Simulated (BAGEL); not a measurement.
**C3H2ClF (SMILES FC1(Cl)C=C1) at PBE0/def2-SVP (density fitting with qzvpp-jkfit)**

Aim: the energy change on altering one bond length of C3H2ClF at PBE0/def2-SVP (density fitting with qzvpp-jkfit), from 2 runs. 

The calculation is run with BAGEL 1.2.2.

5 further runs of the same task are left out: 3 that didn't finish, 2 set aside as unsound or not needed. Runs told in other sessions of the task aren't counted.

### Step 1. The molecule

C3H2ClF has 7 atoms, charge 0, and is taken as a singlet. SMILES: `FC1(Cl)C=C1`. The shape is that of a GFN2-xTB optimisation.

Bond lengths: F1–C2 1.367 Å, C2–Cl3 1.768 Å, C2–C4 1.471 Å, C2–C5 1.471 Å, C4–C5 1.314 Å, C4–H6 1.062 Å, C5–H7 1.063 Å. Some angles: F1–C2–Cl3 108.8°, F1–C2–C4 120.1°, F1–C2–C5 120.1°, Cl3–C2–C4 122.6°, Cl3–C2–C5 122.6°, C4–C2–C5 53.0°, C2–C4–C5 63.5°, C2–C5–C4 63.5°, C2–C4–H6 146.0°, C5–C4–H6 150.5°.

### Step 2. The energy at PBE0/def2-SVP (density fitting with qzvpp-jkfit)

dft.json reads:

```json
{ "bagel": [

{
  "title": "molecule",
  "basis": "svp",
  "df_basis": "qzvpp-jkfit",
  "angstrom": true,
  "geometry": [
    { "atom": "F", "xyz": [   -0.397780,   -1.782630,    0.122830 ] },
    { "atom": "C", "xyz": [    0.191400,   -0.556210,    0.254870 ] },
    { "atom": "Cl", "xyz": [    1.625950,   -0.719060,    1.274930 ] },
    { "atom": "C", "xyz": [   -0.629560,    0.664080,    0.230480 ] },
    { "atom": "C", "xyz": [    0.101430,    0.427680,   -0.835110 ] },
    { "atom": "H", "xyz": [   -1.326680,    1.267200,    0.758710 ] },
    { "atom": "H", "xyz": [    0.435240,    0.698940,   -1.806710 ] }
  ]
},
{ "title": "ks", "xc_func": "pbe0" },
{ "title": "print", "file": "orbitals.molden", "orbitals": true }

]}
```

Run with:

```bash
$ BAGEL_NUM_THREADS=1 BAGEL dft.json > dft.out
```

Standard output:

```text
* using 1 threads per process

  ===============================================================
  ===============================================================

  *** Geometry ***

  { "atom" : "F", "xyz" : [     -0.751695,     -3.368682,      0.232115 ] },
  { "atom" : "C", "xyz" : [      0.361694,     -1.051085,      0.481634 ] },
  { "atom" : "Cl", "xyz" : [      3.072600,     -1.358826,      2.409269 ] },
  { "atom" : "C", "xyz" : [     -1.189696,      1.254929,      0.435544 ] },
  { "atom" : "C", "xyz" : [      0.191675,      0.808198,     -1.578129 ] },
  { "atom" : "H", "xyz" : [     -2.507062,      2.394661,      1.433754 ] },
  { "atom" : "H", "xyz" : [      0.822484,      1.320805,     -3.414187 ] },

  Number of auxiliary basis functions:      466

  Since a DF basis is specified, we compute 2- and 3-index integrals:
    o Being stored without compression. Storage requirement is 0.026 GB

  Number of basis functions:       84
  Number of electrons      :       46

    * METHOD: MOLECULE                             0.21

  *** Kohn-Sham DFT ***

    * Removing 13224 points whose weight is below 1.00e-10
    * Grid points: 91118

  === Nuclear Repulsion ===
   204.1053523775

       - DIIS with orbital gradients will be used.

  === KS iteration (pbe0 / svp) ===
      0       -638.13224869          0.12859470           0.30
      1       -592.32725363          0.18270007           0.29
      2       -625.73941222          0.15508434           0.29
      3       -670.73716736          0.09480335           0.29
      4       -673.93352754          0.03813322           0.29
      5       -674.50654536          0.02215220           0.29
      6       -674.74963869          0.00618284           0.29
      7       -674.77083684          0.00373311           0.29
      8       -674.77705428          0.00114190           0.29
      9       -674.77778261          0.00012414           0.29
     10       -674.77779063          0.00002392           0.29
     11       -674.77779087          0.00001265           0.30
     12       -674.77779093          0.00000666           0.29
     13       -674.77779095          0.00000179           0.29
     14       -674.77779095          0.00000080           0.29
     15       -674.77779095          0.00000028           0.29
     16       -674.77779095          0.00000008           0.30
     17       -674.77779095          0.00000004           0.30
     18       -674.77779095          0.00000001           0.30
     19       -674.77779095          0.00000001           0.30
     20       -674.77779095          0.00000000           0.30
    * SCF iteration converged.

    * Permanent dipole moment:
           (    0.353114,    -0.927419,     0.448058) a.u.

    * METHOD: KS                                   6.65

    * METHOD: PRINT                                0.02

  ===============================================================
```

Run time: 7.2 s. Hardware: 1 thread of Arm Neoverse V1, shared host; peak memory 0.38 GiB.

### Step 3. The distorted shape at the same level

job.json reads:

```json
{ "bagel" : [

{
  "title" : "molecule",
  "basis" : "svp",
  "df_basis" : "qzvpp-jkfit",
  "angstrom" : true,
  "geometry" : [
    { "atom" : "F", "xyz" : [      -0.798347,      -2.108138,       1.288736 ] },
    { "atom" : "C", "xyz" : [      -0.209167,      -0.881718,       1.420776 ] },
    { "atom" : "Cl", "xyz" : [       1.225383,      -1.044568,       2.440836 ] },
    { "atom" : "C", "xyz" : [      -1.030127,       0.338572,       1.396386 ] },
    { "atom" : "C", "xyz" : [      -0.299137,       0.102172,       0.330796 ] },
    { "atom" : "H", "xyz" : [      -1.727247,       0.941692,       1.924616 ] },
    { "atom" : "H", "xyz" : [       0.435240,       0.698940,      -1.806710 ] }
  ]
},

{ "title" : "ks", "xc_func" : "pbe0" },

{ "title" : "print", "file" : "orbitals.molden", "orbitals" : true }

]}
```

Run with:

```bash
$ BAGEL_NUM_THREADS=1 BAGEL job.json > job.out
```

Standard output:

```text
* using 1 threads per process

  ===============================================================
  ===============================================================

  *** Geometry ***

  { "atom" : "F", "xyz" : [     -1.508657,     -3.983803,      2.435358 ] },
  { "atom" : "C", "xyz" : [     -0.395268,     -1.666206,      2.684878 ] },
  { "atom" : "Cl", "xyz" : [      2.315638,     -1.973947,      4.612512 ] },
  { "atom" : "C", "xyz" : [     -1.946658,      0.639808,      2.638787 ] },
  { "atom" : "C", "xyz" : [     -0.565287,      0.193077,      0.625114 ] },
  { "atom" : "H", "xyz" : [     -3.264024,      1.779540,      3.636997 ] },
  { "atom" : "H", "xyz" : [      0.822484,      1.320805,     -3.414187 ] },

  Number of auxiliary basis functions:      466

  Since a DF basis is specified, we compute 2- and 3-index integrals:
    o Being stored without compression. Storage requirement is 0.026 GB

  Number of basis functions:       84
  Number of electrons      :       46

    * METHOD: MOLECULE                             0.21

  *** Kohn-Sham DFT ***

    * Removing 12268 points whose weight is below 1.00e-10
    * Grid points: 92074

  === Nuclear Repulsion ===
   200.5643336578

       - DIIS with orbital gradients will be used.

  === KS iteration (pbe0 / svp) ===
      0       -638.82761960          0.12866499           0.32
      1       -593.85926251          0.17795978           0.31
      2       -626.83460810          0.15430823           0.31
      3       -669.94910479          0.09326306           0.31
      4       -673.15741998          0.04758902           0.31
      5       -673.55110972          0.03946144           0.31
      6       -674.41407222          0.01461372           0.31
      7       -674.50099280          0.01051530           0.31
      8       -674.56520060          0.00586209           0.31
      9       -674.58937251          0.00241740           0.31
     10       -674.59394694          0.00111328           0.31
     11       -674.59466821          0.00019413           0.31
     12       -674.59468577          0.00007992           0.31
     13       -674.59468959          0.00004851           0.31
     14       -674.59469043          0.00002335           0.31
     15       -674.59469079          0.00000983           0.31
     16       -674.59469085          0.00000667           0.31
     17       -674.59469087          0.00000296           0.31
     18       -674.59469088          0.00000097           0.31
     19       -674.59469088          0.00000046           0.31
     20       -674.59469088          0.00000055           0.31
     21       -674.59469088          0.00000007           0.30
     22       -674.59469088          0.00000002           0.31
     23       -674.59469088          0.00000002           0.31
     24       -674.59469088          0.00000001           0.31
    * SCF iteration converged.

    * Permanent dipole moment:
           (    0.380384,    -0.724082,    -0.022078) a.u.

    * METHOD: KS                                   8.18

    * METHOD: PRINT                                0.02

  ===============================================================
```

Run time: 8.7 s. Hardware: 1 thread of Arm Neoverse V1, shared host; peak memory 0.38 GiB.

### Step 4. What came out

Level: PBE0/def2-SVP (density fitting with qzvpp-jkfit).

| quantity | value |
| --- | --- |
| first shape: total energy | -674.77779 Eh |
| first shape: dipole moment | 2.77 D |
| first shape: HOMO energy | -7.95 eV |
| first shape: LUMO energy | -0.69 eV |
| first shape: HOMO–LUMO gap | 7.26 eV |
| distorted shape: total energy | -674.59469 Eh |
| distorted shape: dipole moment | 2.08 D |
| distorted shape: HOMO energy | -7.76 eV |
| distorted shape: LUMO energy | -4.27 eV |
| distorted shape: HOMO–LUMO gap | 3.49 eV |
| energy change with the C5–H7 bond stretched from 1.063 to 2.338 Å | 4.982 eV |

**Reading.** One bond (distorted shape) is far stretched, which a spin-restricted single reference describes badly; a broken-symmetry solution may lie lower. With the C5–H7 bond stretched from 1.063 to 2.338 Å the energy rises by 4.98 eV (115 kcal/mol). The first shape isn't relaxed at this level, so the change isn't measured from a minimum. A restricted reference can't describe the breaking bond well at this length.
